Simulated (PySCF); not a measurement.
Isomers of C4H6Cl2.

All values: PBE0/pcSseg-1 (PySCF) at GFN2-xTB geometries, gas phase, one conformer each.

Question: Rank by HOMO energy, highest first.
A. `[CH3:1]/[CH:2]=[CH:3]/[CH:4]([Cl:5])[Cl:6]` with C2–C3–C4–Cl5 -120°
B. `[Cl:1][CH2:2][C@@H:3]1[CH2:4][C@@H:5]1[Cl:6]` with Cl1–C2–C3–C4 -82°
C. `[CH3:1]/[CH:2]=[C:3](/[Cl:4])[CH2:5][Cl:6]` with C2–C3–C5–Cl6 74°
D. `[CH2:1]=[C:2]([Cl:3])[CH2:4][CH2:5][Cl:6]` with C1–C2–C4–C5 -109°, C2–C4–C5–Cl6 65°
E. `[Cl:1][CH:2]([Cl:3])[CH:4]1[CH2:5][CH2:6]1` with Cl1–C2–C4–C5 -85°
F. `[CH3:1]/[C:2](=[CH:3]/[Cl:4])[CH2:5][Cl:6]` with C1–C2–C5–Cl6 -72°

Answer: C (-7.26 eV), F (-7.38 eV), D (-7.51 eV), A (-7.79 eV), B (-8.04 eV), E (-8.40 eV).

All values together:

| SMILES | μ (D) | HOMO (eV) | LUMO (eV) | lowest IAO charge (e) | highest IAO charge (e) | lowest Hirshfeld charge (e) | highest Hirshfeld charge (e) |
| --- | --- | --- | --- | --- | --- | --- | --- |
| C=C(Cl)CCCl | 1.89 | -7.51 | -0.20 | -0.324 (C) | +0.169 (H) | -0.110 (C) | +0.056 (H) |
| ClC[C@@H]1C[C@@H]1Cl | 1.80 | -8.04 | 0.67 | -0.290 (C) | +0.172 (H) | -0.089 (C) | +0.059 (H) |
| C/C=C/C(Cl)Cl | 2.98 | -7.79 | -0.52 | -0.424 (C) | +0.181 (H) | -0.109 (C) | +0.053 (H) |
| ClC(Cl)C1CC1 | 2.57 | -8.40 | 0.12 | -0.288 (C) | +0.176 (H) | -0.083 (C) | +0.056 (H) |
| C/C(=C/Cl)CCl | 2.38 | -7.38 | -0.67 | -0.422 (C) | +0.175 (H) | -0.116 (C) | +0.056 (H) |
| C/C=C(/Cl)CCl | 2.33 | -7.26 | -0.77 | -0.425 (C) | +0.184 (H) | -0.112 (C) | +0.056 (H) |

Conformers: `[CH2:1]=[C:2]([Cl:3])[CH2:4][CH2:5][Cl:6]` with C1–C2–C4–C5 -109°, C2–C4–C5–Cl6 65°; `[Cl:1][CH2:2][C@@H:3]1[CH2:4][C@@H:5]1[Cl:6]` with Cl1–C2–C3–C4 -82°; `[CH3:1]/[CH:2]=[CH:3]/[CH:4]([Cl:5])[Cl:6]` with C2–C3–C4–Cl5 -120°; `[Cl:1][CH:2]([Cl:3])[CH:4]1[CH2:5][CH2:6]1` with Cl1–C2–C4–C5 -85°; `[CH3:1]/[C:2](=[CH:3]/[Cl:4])[CH2:5][Cl:6]` with C1–C2–C5–Cl6 -72°; `[CH3:1]/[CH:2]=[C:3](/[Cl:4])[CH2:5][Cl:6]` with C2–C3–C5–Cl6 74°.

Timing: 6 timed runs behind this (PBE0/pcSseg-1 NMR shielding; inputs of 12 atoms) took 13 to 35 s of wall time each (median 19 s), on one thread of various Intel Xeon processors (where recorded). Some hosts were shared, so the times are rough.
